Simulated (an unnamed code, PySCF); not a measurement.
# CH2O2 (SMILES O=CO): values from several kinds of calculation

**Molecular properties.** Highest occupied level: -12.92 eV (HF/def2-TZVPD, PySCF) [1]. Highest occupied level: -6.94 eV (PBE/def2-TZVPD, PySCF) [1]. Highest occupied level: -7.25 eV (r2SCAN/def2-TZVPD, PySCF) [1]. Orbital gap: 14.46 eV (HF/def2-TZVPD, PySCF) [1]. Orbital gap: 5.49 eV (PBE/def2-TZVPD, PySCF) [1]. Orbital gap: 6.12 eV (r2SCAN/def2-TZVPD, PySCF) [1]. Atomisation energy: 502.3 kcal/mol (CCSD(T)/CBS(cc-pVQZ,cc-pV5Z) + [CCSDT(Q) - CCSD(T)]/cc-pVDZ + core + X2C, the unnamed code) [2].

[1] gas phase, geometry PBE0-D3(BJ)/def2-TZVP. [2] electronic, to ground-state atoms. No spin-orbit coupling.

Read each number with its level of theory.
